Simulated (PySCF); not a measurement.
These are PySCF 2.14.0 with PBE-D3(BJ)/def2-TZVP // B3LYP-D3(BJ)/def2-SVP values and carry that method's errors. Isolated molecules, 0 K electronic values unless said otherwise. 

Reference species (SMILES): `O` (neutral, multiplicity 1).

```json
{
  "HOMO–LUMO gap": "6.89 eV",
  "dipole_moment": "2.05 D",
  "HOMO": "-6.97 eV"
}
```

Changed species: `c1ccncc1` (free base pyridine; the reference has free base H2O).

Question: Predict the effect on the HOMO–LUMO gap, dipole moment and HOMO.

Answer: the HOMO–LUMO gap falls by 2.85 eV, to 4.04 eV; the dipole moment rises by 0.11 D, to 2.16 D; the HOMO rises by 1.13 eV, to -5.84 eV.
